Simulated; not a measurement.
A barrier at the coupled-cluster level

Start structure (MgH3ClO, singlet), relaxed at PBE0-D4/def2-TZVP:

```xyz
6
angstrom
Mg -0.6369 0.0941 -0.8872
H -1.3621 1.5631 -1.3485
Cl -0.1825 -2.0884 -1.1027
H 0.7678 0.8702 1.4668
O 0.5119 0.2068 0.8226
H 0.9018 -0.6458 1.0490
```

The step: MgHCl ([MgH][Cl]) + H₂O → MgHClO ([OH][Mg][Cl]) + H₂; bonds formed: H2–H4; dative contacts that become bonds: Mg1–O5; bonds broken: Mg1–H2, H4–O5. Basis: def2-TZVPP and def2-QZVPP; cores frozen in the correlated methods. The outer core shell of Li, Na, Mg and K is correlated. The def2 sets are not built for correlating such inner shells, so the correlated values are less sure here. Extrapolation: Hartree–Fock as exp(−7.88 √X), correlation as X^−2.97. Energies below are by CCSD(T) at an estimated basis limit (MP2 extrapolated from triple and quadruple zeta, plus CCSD(T) − MP2 in triple zeta).

Question: What are the electronic barrier and the energy of the step, from the start structure to the end structure? (Judge from chemistry; the value comes from the calculation.)

Answer: Computed: Barrier 12.93 kcal/mol; step energy -5.99 kcal/mol (downhill); reverse barrier, their difference, 18.91 kcal/mol. Barrier and step energy count from the start structure, the reverse barrier from the end structure.

The saddle point: One imaginary mode of 1096i cm⁻¹.
```json
{"pair": "Mg1–O5", "start (Å)": "2.06", "saddle (Å)": "1.90", "end (Å)": "1.78"}
{"pair": "H2–H4", "start (Å)": "3.60", "saddle (Å)": "1.07", "end (Å)": "0.76"}
{"pair": "Mg1–H2", "start (Å)": "1.70", "saddle (Å)": "1.88", "end (Å)": "2.25"}
{"pair": "H4–O5", "start (Å)": "0.96", "saddle (Å)": "1.20", "end (Å)": "2.45"}
```

Zero-point energy (harmonic, PBE0-D4): ZPE is 19.32 kcal/mol at the start and 16.76 kcal/mol at the saddle, so the barrier goes from 12.93 to 10.36 kcal/mol.

The T1 diagnostic stays at or below 0.011.

Labels in which every atom is bracketed show which atoms are joined, not bond orders.

For scale, one of the runs: CCSD(T)/def2-TZVPP, 147 basis functions, launched by `dft run in.yaml --threads 2 --pin off --events-out ev --progress --plain --max-ram 4352MiB`. Hardware: 2 CPU threads of an AMD EPYC 7R43, shared host. Wall time 31 s; peak host memory 1 GiB.
